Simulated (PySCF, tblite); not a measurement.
# C2H5NS: tautomers, NMR shifts, part 3 of 3

tblite 0.8.0 and PySCF 2.14.0. Atoms count from 0. Earlier steps stand in the parts before.

## 27. NMR shifts (C₂H₅NS, N/C=C\S): GIAO PBE0/pcSseg-1

What the job is given:

```
{"job": {"kind": "nmr", "xc": "PBE0", "basis": "pcSseg-1", "pop": false}, "charge": 0, "multiplicity": 1}
N     -0.883008    -0.304011     1.024093
C     -0.344347     0.666926     0.235308
C      0.634112     0.501310    -0.680860
S      1.484044    -1.040203    -0.846264
H     -0.360513    -1.175084     1.056570
H     -1.330515    -0.024392     1.885241
H     -0.798713     1.658470     0.342264
H      0.954463     1.340885    -1.299562
H      0.684823    -1.632403    -1.769535
```

Level: GIAO PBE0/pcSseg-1 NMR shielding, non-relativistic, gas phase.

The program printed:

```text
coarse grid: 7960 points
cycle   1  E = -531.7618741322  dE =  4.348e-01  |g| = 3.076e-01  |ddm| = 2.731e+00
cycle   2  E = -531.7626080202  dE = -7.339e-04  |g| = 3.196e-01  |ddm| = 6.344e-01
cycle   3  E = -531.7873287549  dE = -2.472e-02  |g| = 5.962e-02  |ddm| = 3.175e-01
cycle   4  E = -531.7880126183  dE = -6.839e-04  |g| = 2.930e-02  |ddm| = 7.849e-02
cycle   5  E = -531.7882027448  dE = -1.901e-04  |g| = 8.457e-03  |ddm| = 2.898e-02
cycle   6  E = -531.7882198624  dE = -1.712e-05  |g| = 1.892e-03  |ddm| = 9.858e-03
cycle   7  E = -531.7882205151  dE = -6.528e-07  |g| = 3.985e-04  |ddm| = 1.918e-03
final grid: 72016 points
cycle   8  E = -531.8113929303  dE = -1.429e-05  |g| = 7.081e-03  |ddm| = 1.763e-02
cycle   9  E = -531.8113862957  dE =  6.635e-06  |g| = 8.766e-03  |ddm| = 1.449e-02
cycle  10  E = -531.8114047211  dE = -1.843e-05  |g| = 6.676e-04  |ddm| = 8.779e-03
cycle  11  E = -531.8114048168  dE = -9.568e-08  |g| = 2.607e-04  |ddm| = 7.611e-04
cycle  12  E = -531.8114048338  dE = -1.699e-08  |g| = 3.962e-05  |ddm| = 2.975e-04
cycle  13  E = -531.8114048342  dE = -4.386e-10  |g| = 1.015e-05  |ddm| = 6.075e-05
converged SCF energy = -531.8114048342

GIAO shielding tensors (ppm)
atom      isotropic    diamagn.    paramagn.     s11        s22        s33       span
  0 N      182.390     319.914    -137.524    123.785    202.604    220.780     96.995
  1 C       34.483     251.548    -217.064    -86.324     47.061    142.713    229.037
  2 C      103.473     255.885    -152.412     26.153    138.264    146.003    119.850
  3 S      649.396    1055.454    -406.057    458.779    628.885    860.525    401.746
  4 H       26.594      31.523      -4.929     19.227     28.533     32.023     12.797
  5 H       28.226      30.185      -1.958     22.709     25.312     36.658     13.949
  6 H       24.875      29.740      -4.864     22.695     24.468     27.462      4.768
  7 H       26.992      30.559      -3.566     21.532     28.505     30.941      9.409
  8 H       29.010      28.970       0.041     20.713     26.073     40.245     19.532
```

Wall time 12 s (1 thread of Intel Xeon at 2.50GHz, shared host).

The references, computed at this level on geometries of the same kind, shield at (ppm): ¹H TMS 31.27, ¹³C TMS 184.4, ¹⁵N NH3 265.7, ³³S CS2 496. Their shielding less the atom's gives the shift. The references are single molecules in the gas phase, so shifts against H2O, NH3, PH3, H3PO4 or CFCl3 are not on the usual liquid scales and can be off by tens of ppm. Atoms listed in one row are averaged.

```tsv
atoms	environment	σ (ppm)	δ (ppm)	δ scaled to CDCl3
C1	alkene carbon bearing nitrogen	34.5	149.9	145.1
C2	β carbon of an enol-ether or enamine type C=C	103.5	80.9	74.5
H6	hydrogen on an alkene carbon bearing nitrogen	24.88	6.39	6.27
H7	hydrogen on a β carbon of an enol-ether or enamine type C=C	26.99	4.27	4.27
H4, H5	hydrogen on an enamine nitrogen	27.41	3.86	–
H8	hydrogen on a thiol sulfur	29.01	2.26	–
N0	enamine nitrogen	182.4	83.3	–
S3	thiol sulfur	649	-154	–
```

The scaled column applies a straight-line fit of computed shieldings to shifts measured in CDCl3, with any fitted terms for Cl, Br or S neighbours (root-mean-square error 0.21 ppm for H, 2.0 ppm for C).

## 28. NMR shifts: GIAO PBE0/pcSseg-1

What the job is given:

```
{"job": {"kind": "nmr", "xc": "PBE0", "basis": "pcSseg-1", "pop": false}, "charge": 0, "multiplicity": 1}
N      1.599386     0.126976     0.586788
C      0.623577    -0.463974     0.034818
C     -0.785108    -0.083806     0.356333
S     -1.622956     0.600463    -1.110838
H      2.486424    -0.243525     0.233497
H      0.729407    -1.254874    -0.733748
H     -1.377483    -0.971742     0.627666
H     -0.801666     0.626467     1.194696
H     -0.821289     1.679508    -1.236419
```

Level: GIAO PBE0/pcSseg-1 NMR shielding, non-relativistic, gas phase.

The program printed:

```text
coarse grid: 7960 points
cycle   1  E = -531.7509833219  dE =  3.283e-01  |g| = 3.517e-01  |ddm| = 2.626e+00
cycle   2  E = -531.7092110285  dE =  4.177e-02  |g| = 5.731e-01  |ddm| = 8.771e-01
cycle   3  E = -531.7812261738  dE = -7.202e-02  |g| = 7.792e-02  |ddm| = 5.203e-01
cycle   4  E = -531.7826785639  dE = -1.452e-03  |g| = 2.529e-02  |ddm| = 9.070e-02
cycle   5  E = -531.7828216111  dE = -1.430e-04  |g| = 6.122e-03  |ddm| = 2.543e-02
cycle   6  E = -531.7828307130  dE = -9.102e-06  |g| = 2.355e-03  |ddm| = 8.514e-03
final grid: 72016 points
cycle   7  E = -531.8066636202  dE = -1.068e-05  |g| = 8.928e-03  |ddm| = 2.066e-02
cycle   8  E = -531.8066496589  dE =  1.396e-05  |g| = 1.153e-02  |ddm| = 1.886e-02
cycle   9  E = -531.8066833494  dE = -3.369e-05  |g| = 4.238e-04  |ddm| = 1.101e-02
cycle  10  E = -531.8066833915  dE = -4.215e-08  |g| = 1.242e-04  |ddm| = 5.318e-04
cycle  11  E = -531.8066833952  dE = -3.652e-09  |g| = 2.987e-05  |ddm| = 1.367e-04
cycle  12  E = -531.8066833954  dE = -2.328e-10  |g| = 4.458e-06  |ddm| = 3.876e-05
converged SCF energy = -531.8066833954

GIAO shielding tensors (ppm)
atom      isotropic    diamagn.    paramagn.     s11        s22        s33       span
  0 N      -86.829     320.157    -406.986   -405.766    -76.647    221.928    627.694
  1 C        7.546     252.822    -245.276   -108.348     14.653    116.334    224.683
  2 C      147.377     249.261    -101.884    133.989    141.824    166.319     32.330
  3 S      595.055    1054.728    -459.672    466.608    525.635    792.923    326.315
  4 H       21.458      30.223      -8.765     14.243     24.456     25.674     11.432
  5 H       23.366      30.205      -6.839     20.797     23.966     25.335      4.538
  6 H       28.616      29.236      -0.620     24.538     26.477     34.834     10.296
  7 H       28.037      29.747      -1.710     23.275     26.597     34.240     10.965
  8 H       29.788      29.082       0.706     22.613     27.775     38.976     16.363
```

It took 12 s on 1 thread of Intel Xeon at 2.50GHz, shared host.

## 29. NMR shifts (C2H5NS, NCC=S): GIAO PBE0/pcSseg-1

What the job is given:

```
{"job": {"kind": "nmr", "xc": "PBE0", "basis": "pcSseg-1", "pop": false}, "charge": 0, "multiplicity": 1}
N     -1.323745    -0.205114     0.298498
C     -0.162954     0.589641     0.023698
C      1.133223    -0.112147    -0.259925
S      1.346498    -1.714236    -0.280843
H     -1.487807    -0.840729    -0.481821
H     -1.130684    -0.819208     1.089352
H      0.028704     1.288705     0.862118
H     -0.356450     1.263828    -0.834417
H      1.982838     0.562781    -0.466102
```

Method: GIAO PBE0/pcSseg-1 NMR shielding, non-relativistic, gas phase.

The program printed:

```text
coarse grid: 7960 points
cycle   1  E = -531.7420363316  dE =  3.751e-01  |g| = 3.625e-01  |ddm| = 2.691e+00
cycle   2  E = -531.6927677705  dE =  4.927e-02  |g| = 5.821e-01  |ddm| = 1.001e+00
cycle   3  E = -531.7746900886  dE = -8.192e-02  |g| = 1.096e-01  |ddm| = 6.724e-01
cycle   4  E = -531.7774133448  dE = -2.723e-03  |g| = 4.309e-02  |ddm| = 1.368e-01
cycle   5  E = -531.7778996321  dE = -4.863e-04  |g| = 7.537e-03  |ddm| = 5.372e-02
cycle   6  E = -531.7779131189  dE = -1.349e-05  |g| = 1.991e-03  |ddm| = 1.073e-02
cycle   7  E = -531.7779139357  dE = -8.168e-07  |g| = 2.794e-04  |ddm| = 2.550e-03
final grid: 72016 points
cycle   8  E = -531.8008965175  dE = -9.824e-06  |g| = 8.737e-03  |ddm| = 1.853e-02
cycle   9  E = -531.8008468874  dE =  4.963e-05  |g| = 1.587e-02  |ddm| = 2.331e-02
cycle  10  E = -531.8009149876  dE = -6.810e-05  |g| = 1.960e-03  |ddm| = 1.761e-02
cycle  11  E = -531.8009159780  dE = -9.904e-07  |g| = 1.901e-04  |ddm| = 1.969e-03
cycle  12  E = -531.8009159854  dE = -7.472e-09  |g| = 6.089e-05  |ddm| = 2.662e-04
cycle  13  E = -531.8009159862  dE = -8.024e-10  |g| = 2.437e-05  |ddm| = 7.015e-05
converged SCF energy = -531.8009159862

GIAO shielding tensors (ppm)
atom      isotropic    diamagn.    paramagn.     s11        s22        s33       span
  0 N      237.020     315.493     -78.474    206.070    221.986    283.003     76.933
  1 C      117.158     245.067    -127.909     85.069    118.984    147.420     62.351
  2 C      -89.549     258.826    -348.375   -273.727   -124.068    129.146    402.873
  3 S     -478.579    1056.781   -1535.360  -1876.160   -434.696    875.119   2751.279
  4 H       30.594      31.268      -0.674     25.272     26.457     40.053     14.781
  5 H       30.573      31.270      -0.696     25.238     26.460     40.022     14.784
  6 H       27.298      28.710      -1.412     23.240     26.605     32.048      8.808
  7 H       27.290      28.711      -1.420     23.227     26.600     32.044      8.817
  8 H       19.626      29.347      -9.721     14.677     20.222     23.979      9.302
```

Wall time 13 s (1 thread of Intel Xeon at 2.50GHz, shared host).

The references, computed at this level on geometries of the same kind, shield at (ppm): ¹H TMS 31.27, ¹³C TMS 184.4, ¹⁵N NH3 265.7, ³³S CS2 496. Their shielding less the atom's gives the shift. The references are single molecules in the gas phase, so shifts against H2O, NH3, PH3, H3PO4 or CFCl3 are not on the usual liquid scales and can be off by tens of ppm. Atoms listed in one row are averaged.

```tsv
atoms	environment	σ (ppm)	δ (ppm)	δ scaled to CDCl3
C2	thiocarbonyl carbon	-89.5	274.0	261.9
C1	sp3 CH2 bonded to N	117.2	67.3	64.8
H8	hydrogen on a thiocarbonyl carbon	19.63	11.64	11.25
H6, H7	hydrogen on an sp3 CH2 bonded to N	27.29	3.97	3.98
H4, H5	hydrogen on an amine nitrogen	30.58	0.68	–
N0	amine nitrogen	237.0	28.7	–
S3	thione sulfur	-479	974	–
```

The scaled column applies a straight-line fit of computed shieldings to shifts measured in CDCl3, with any fitted terms for Cl, Br or S neighbours (root-mean-square error 0.21 ppm for H, 2.0 ppm for C).

## 30. Spectra of the species

What the job is given:

```
{"job": {"kind": "ta", "tautomers": ["NCC=S", "NC=CS"], "geom": {"xc": "PBE0", "basis": "def2-SVP", "d3": "d3bj", "grid": 1}, "hess": 1, "level": {"xc": "B3LYP", "basis": "def2-TZVP", "d3": "d3bj", "solvents": ["chloroform", "ethanol", "water"]}, "spectra": true}, "charge": 0, "multiplicity": 1}
N      1.599386     0.126976     0.586788
C      0.623577    -0.463974     0.034818
C     -0.785108    -0.083806     0.356333
S     -1.622956     0.600463    -1.110838
H      2.486424    -0.243525     0.233497
H      0.729407    -1.254874    -0.733748
H     -1.377483    -0.971742     0.627666
H     -0.801666     0.626467     1.194696
H     -0.821289     1.679508    -1.236419
```

The program printed:

```text
nmr N/C=C\S +0: GIAO PBE0/pcSseg-1 NMR shielding, non-relativistic, gas phase
nmr N=CCS +0: GIAO PBE0/pcSseg-1 NMR shielding, non-relativistic, gas phase
nmr NCC=S +0: GIAO PBE0/pcSseg-1 NMR shielding, non-relativistic, gas phase
```

Wall time 37 s (1 thread of Intel Xeon at 2.50GHz, shared host).

This step only lists the spectra that were run on the species above.

## 31. Single point (C₂H₅NS): B3LYP-D3(BJ)/STO-3G

Geometry: PBE0-D3(BJ)/def2-SVP.

What the job is given:

```
{"job": {"kind": "sp", "xc": "B3LYP", "basis": "STO-3G", "d3": "d3bj", "grid": 2}, "charge": 0, "multiplicity": 1}
N      1.599386     0.126976     0.586788
C      0.623577    -0.463974     0.034818
C     -0.785108    -0.083806     0.356333
S     -1.622956     0.600463    -1.110838
H      2.486424    -0.243525     0.233497
H      0.729407    -1.254874    -0.733748
H     -1.377483    -0.971742     0.627666
H     -0.801666     0.626467     1.194696
H     -0.821289     1.679508    -1.236419
```

The program printed:

```text
coarse grid: 7960 points
cycle   1  E = -525.9904507353  dE =  2.511e-01  |g| = 4.244e-01  |ddm| = 3.873e+00
cycle   2  E = -525.8884306302  dE =  1.020e-01  |g| = 7.438e-01  |ddm| = 1.408e+00
cycle   3  E = -526.0527921551  dE = -1.644e-01  |g| = 5.601e-02  |ddm| = 8.904e-01
cycle   4  E = -526.0540822869  dE = -1.290e-03  |g| = 1.221e-02  |ddm| = 1.175e-01
cycle   5  E = -526.0541263143  dE = -4.403e-05  |g| = 4.146e-03  |ddm| = 2.022e-02
cycle   6  E = -526.0541317841  dE = -5.470e-06  |g| = 8.591e-04  |ddm| = 6.317e-03
final grid: 72016 points
cycle   7  E = -526.0377509968  dE = -2.413e-06  |g| = 2.310e-03  |ddm| = 8.110e-03
cycle   8  E = -526.0377500930  dE =  9.037e-07  |g| = 2.937e-03  |ddm| = 6.796e-03
cycle   9  E = -526.0377526142  dE = -2.521e-06  |g| = 7.066e-04  |ddm| = 4.043e-03
cycle  10  E = -526.0377527652  dE = -1.510e-07  |g| = 8.806e-05  |ddm| = 9.152e-04
cycle  11  E = -526.0377527679  dE = -2.648e-09  |g| = 1.549e-05  |ddm| = 1.428e-04
converged SCF energy = -526.0377527679
```

Wall time 2.2 s (1 thread of Intel Xeon at 2.50GHz, shared host).

The run ended normally, but its values are not to be used for the molecule: the basis STO-3G is minimal.

## 32. Single point (C₂H₅NS, N/C=C\S): B3LYP-D3(BJ)/STO-3G

Geometry: PBE0-D3(BJ)/def2-SVP.

What the job is given:

```
{"job": {"kind": "sp", "xc": "B3LYP", "basis": "STO-3G", "d3": "d3bj", "grid": 2}, "charge": 0, "multiplicity": 1}
N     -0.883008    -0.304011     1.024093
C     -0.344347     0.666926     0.235308
C      0.634112     0.501310    -0.680860
S      1.484044    -1.040203    -0.846264
H     -0.360513    -1.175084     1.056570
H     -1.330515    -0.024392     1.885241
H     -0.798713     1.658470     0.342264
H      0.954463     1.340885    -1.299562
H      0.684823    -1.632403    -1.769535
```

The program printed:

```text
coarse grid: 7960 points
cycle   1  E = -526.0135918357  dE =  3.604e-01  |g| = 2.935e-01  |ddm| = 3.954e+00
cycle   2  E = -526.0270043632  dE = -1.341e-02  |g| = 2.465e-01  |ddm| = 8.147e-01
cycle   3  E = -526.0456872648  dE = -1.868e-02  |g| = 5.618e-02  |ddm| = 3.649e-01
cycle   4  E = -526.0464949139  dE = -8.076e-04  |g| = 2.303e-02  |ddm| = 9.670e-02
cycle   5  E = -526.0466604407  dE = -1.655e-04  |g| = 5.438e-03  |ddm| = 3.919e-02
cycle   6  E = -526.0466710054  dE = -1.056e-05  |g| = 2.827e-04  |ddm| = 8.893e-03
cycle   7  E = -526.0466710493  dE = -4.388e-08  |g| = 6.108e-05  |ddm| = 8.690e-04
final grid: 72016 points
cycle   8  E = -526.0298381574  dE = -2.801e-06  |g| = 2.412e-03  |ddm| = 8.854e-03
cycle   9  E = -526.0298385993  dE = -4.419e-07  |g| = 2.156e-03  |ddm| = 6.936e-03
cycle  10  E = -526.0298400385  dE = -1.439e-06  |g| = 6.521e-04  |ddm| = 3.751e-03
cycle  11  E = -526.0298401768  dE = -1.383e-07  |g| = 6.925e-05  |ddm| = 9.620e-04
cycle  12  E = -526.0298401782  dE = -1.403e-09  |g| = 1.717e-05  |ddm| = 9.575e-05
converged SCF energy = -526.0298401782
```

It took 2 s on 1 thread of Intel Xeon at 2.50GHz, shared host.

The run ended normally, but its values are not to be used for the molecule: the basis STO-3G is minimal.

## 33. Single point (C₂H₅NS, NCC=S): B3LYP-D3(BJ)/STO-3G

Geometry: PBE0-D3(BJ)/def2-SVP.

What the job is given:

```
{"job": {"kind": "sp", "xc": "B3LYP", "basis": "STO-3G", "d3": "d3bj", "grid": 2}, "charge": 0, "multiplicity": 1}
N     -1.323745    -0.205114     0.298498
C     -0.162954     0.589641     0.023698
C      1.133223    -0.112147    -0.259925
S      1.346498    -1.714236    -0.280843
H     -1.487807    -0.840729    -0.481821
H     -1.130684    -0.819208     1.089352
H      0.028704     1.288705     0.862118
H     -0.356450     1.263828    -0.834417
H      1.982838     0.562781    -0.466102
```

The program printed:

```text
coarse grid: 7960 points
cycle   1  E = -525.9684922309  dE =  2.902e-01  |g| = 4.375e-01  |ddm| = 3.883e+00
cycle   2  E = -525.7784617212  dE =  1.900e-01  |g| = 8.627e-01  |ddm| = 1.856e+00
cycle   3  E = -526.0366258401  dE = -2.582e-01  |g| = 1.271e-01  |ddm| = 1.334e+00
cycle   4  E = -526.0417774171  dE = -5.152e-03  |g| = 1.936e-02  |ddm| = 1.945e-01
cycle   5  E = -526.0419110138  dE = -1.336e-04  |g| = 2.966e-03  |ddm| = 3.458e-02
cycle   6  E = -526.0419143605  dE = -3.347e-06  |g| = 7.823e-04  |ddm| = 5.892e-03
final grid: 72016 points
cycle   7  E = -526.0244108746  dE =  1.907e-06  |g| = 4.407e-03  |ddm| = 1.003e-02
cycle   8  E = -526.0243844139  dE =  2.646e-05  |g| = 9.797e-03  |ddm| = 1.938e-02
cycle   9  E = -526.0244172232  dE = -3.281e-05  |g| = 8.274e-04  |ddm| = 1.420e-02
cycle  10  E = -526.0244174475  dE = -2.243e-07  |g| = 3.543e-05  |ddm| = 1.150e-03
cycle  11  E = -526.0244174481  dE = -6.333e-10  |g| = 8.966e-06  |ddm| = 9.117e-05
converged SCF energy = -526.0244174481
```

Run time: 2.8 s. Hardware: 1 thread of Intel Xeon at 2.50GHz, shared host.

It converged, yet the result is unsound: the basis STO-3G is minimal.

## 34. Tautomers: B3LYP-D3(BJ)/STO-3G

This step combines the energies above: geometries from PBE0-D3(BJ)/def2-SVP, zero-point and thermal terms from PBE0-D3(BJ)/def2-SVP.

What the job is given:

```
{"job": {"kind": "ta", "tautomers": ["NCC=S", "NC=CS"], "geom": {"xc": "PBE0", "basis": "def2-SVP", "d3": "d3bj", "grid": 1}, "hess": 1, "level": {"xc": "B3LYP", "basis": "STO-3G", "d3": "d3bj"}}, "charge": 0, "multiplicity": 1}
N      1.599386     0.126976     0.586788
C      0.623577    -0.463974     0.034818
C     -0.785108    -0.083806     0.356333
S     -1.622956     0.600463    -1.110838
H      2.486424    -0.243525     0.233497
H      0.729407    -1.254874    -0.733748
H     -1.377483    -0.971742     0.627666
H     -0.801666     0.626467     1.194696
H     -0.821289     1.679508    -1.236419
```

Output (the driver's rows laid out field by field):

```text
tautomers, B3LYP-D3(BJ)/STO-3G // PBE0-D3(BJ)/def2-SVP

row 1
  formula                 C2H5NS
  charge                  0
  multiplicity            1
  smiles                  N=CCS
  kept                    yes
  pieces                  1
  point_group             C1
  electronic              0.0
  enthalpy                0.0
  free_energy             0.0
  share_gas               0.9998

row 2
  formula                 C2H5NS
  charge                  0
  multiplicity            1
  smiles                  N/C=C\S
  kept                    yes
  pieces                  1
  point_group             C1
  electronic              20.77
  enthalpy                21.38
  free_energy             21.65
  share_gas               0.0001611

row 3
  formula                 C2H5NS
  charge                  0
  multiplicity            1
  smiles                  NCC=S
  kept                    yes
  pieces                  1
  point_group             Cs
  electronic              35.01
  enthalpy                41.6
  free_energy             42.15
  share_gas               4.126e-08
```

Wall time 7.5 s (1 thread of Intel Xeon at 2.50GHz, shared host).

**Diagnosis.** The input is at fault (the basis is minimal or nearly so), so its values are no properties of the molecule.

## 35. Results

What follows sums up all 3 parts.

```
                                                quantity                               value
               strongest single infrared mode (GFN2-xTB)               1734 cm⁻¹, 141 km/mol
                            zero-point energy (GFN2-xTB)                       41.3 kcal/mol
                                             point group                                  C1
                    rotational constants (main isotopes)               20.43, 2.92, 2.79 GHz
ΔH above the first form, form 0 (B3LYP-D3(BJ)/def2-TZVP)                          0.0 kJ/mol
ΔH above the first form, form 1 (B3LYP-D3(BJ)/def2-TZVP)                        -10.0 kJ/mol
ΔH above the first form, form 2 (B3LYP-D3(BJ)/def2-TZVP)                         26.8 kJ/mol
                                                    runs  0 failed, 4 ended on unsound input
```

**Reading.** No mode is imaginary among the 21: a minimum at this level. The strongest single mode, at 1734 cm⁻¹, moves mainly C1 and N0. Unscaled tight-binding wavenumbers are off by several per cent, some by more. Its intensities can rank the bands wrongly. The optimisation took 3 steps and gained 0.052 eV; among the close pairs (by a distance rule), S3–H8 changed most, from 1.331 to 1.350 Å (PBE0/def2-SVP). At B3LYP-D3(BJ)/def2-TZVP the ΔH above the first form runs from -10.0 kJ/mol (form 1) to 26.8 kJ/mol (form 2).
